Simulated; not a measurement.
2H MoSe₂ was calculated with r²SCAN+rVV10 (PAW).

Settings: plane-wave cutoff 560 eV, 12×12×4 k mesh (along the axes of the cell as run), Fermi–Dirac smearing 0.01 eV, no spin polarisation, scalar-relativistic PAW data made under PBE.

Energies at three volumes about the minimum:

| V (Å³/atom) | E − E_lowest (meV/atom) |
|---|---|
| 20.235 | 1.07 |
| 20.648 | 0.00 |
| 21.061 | 0.90 |

Q: Fit a parabola by hand: where is the minimum, and what is the bulk modulus?

A: Slopes: (0.00 − 1.07)/(20.648 − 20.235) = -2.591 and (0.90 − 0.00)/(21.061 − 20.648) = 2.179 meV/Å³. Curvature E″ = 2 × (2.179 − (-2.591))/(21.061 − 20.235) = 11.550 meV/Å⁶. From the middle of the first interval, the slope vanishes at V0 = 20.4415 − (-2.591)/11.550 = 20.666 Å³/atom. B = V0 E″ = 20.666 × 11.550 meV/Å³ × 0.1602 GPa per meV/Å³ = 38.2 GPa. The full Birch–Murnaghan fit to all volumes gives V0 = 20.648 Å³/atom and B0 = 38.0 GPa.

Shape and atoms are relaxed at each volume.

Note: the bulk modulus comes from volumes at which shape and atoms were relaxed.
